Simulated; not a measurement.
```xyz
10

N     1.518    2.675    0.978
C     1.039    1.772    0.453
C     0.456    0.638   -0.249
O    -0.400   -0.058    0.628
C    -0.811   -1.271    0.137
F    -1.638   -1.107   -0.951
H     1.269   -0.011   -0.602
H    -0.089    1.006   -1.125
H    -1.379   -1.759    0.930
H     0.035   -1.885   -0.200
```

The species carries charge 0 and has multiplicity 1.

Question: List the ωB97M-V/def2-TZVPP orbital energies in eV. (An estimate is asked.)

Answer: the program gave: Occupied: -677.91, -527.70, -395.10, -285.49, -284.66, -282.84, -37.11, -33.42, -28.56, -25.04, -22.08, -18.84, -18.35, -18.10, -16.63, -16.43, -14.73, -13.90, -13.26, -12.82, -12.54, -12.29, -11.61. Lowest empty: 1.98, 2.55, 2.80, 3.41, 3.89, 3.97, 4.80, 4.92.

Wall time of a run on this molecule (10 atoms): wB97M-V/def2-TZVPP single point, 8 s. It ran on 4 threads of Arm Neoverse V2. The host was shared with other jobs. The program was a development build.
